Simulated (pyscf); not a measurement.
H₃C–NH–CH₃ (SMILES CNC) + HO–SnH(OH)–OH (SMILES [OH][SnH]([OH])[OH]) -> H₃C–N(CH₃)–Sn(OH)(OH)–OH (SMILES C[N](C)[Sn]([OH])([OH])[OH]) + H₂ (SMILES [H][H]) (four-centre exchange; singlet surface; H–N, H–Sn broken, N–Sn, H–H formed). Optimised with ωB97X-D3(BJ)/def2-SVP in PySCF. Energies in eV from the separated reactants.

| level | barrier | reaction energy |
|---|---|---|
| ωB97X-D3(BJ)/def2-TZVP | … | +0.12 |
| PBE/def2-TZVP | … | … |
| r²SCAN/def2-TZVP | 1.09 | +0.22 |
| B3LYP-D3(BJ)/def2-TZVP | 1.20 | +0.20 |
| M06-2X/def2-TZVP | 1.23 | +0.08 |
| ωB97M-D3(BJ)/def2-TZVP | 1.35 | +0.28 |

**Question.** Complete the blanks.

**Answer.** 
- ωB97X-D3(BJ)/def2-TZVP, barrier: 1.19
- PBE/def2-TZVP, barrier: 1.13
- PBE/def2-TZVP, reaction energy: +0.30

The functionals in the table span 0.26 eV in this barrier, from r²SCAN to ωB97M-D3(BJ)/def2-TZVP. On the reactant side the descent ends in an adduct with a N–Sn contact (not fully relaxed), 0.95 eV under the separated species and 2.14 eV under the saddle at ωB97X-D3(BJ)/def2-TZVP. What is counted as formed (N–Sn) is already present as a longer contact in the reactant adduct; forming that adduct is a step of its own. H₃C–NH–CH₃ lies 0.34 eV over its isomer H₃C–CH₂–NH₂ (electronic energy, ωB97M-D3(BJ)/def2-TZVP). This is the saddle that the search found; it keeps a second, weak imaginary mode (19i cm⁻¹) beside the one of the reaction (1426i cm⁻¹), and another saddle between the same sides may lie lower. Elements past Kr carry the def2 core potentials, without spin-orbit coupling.
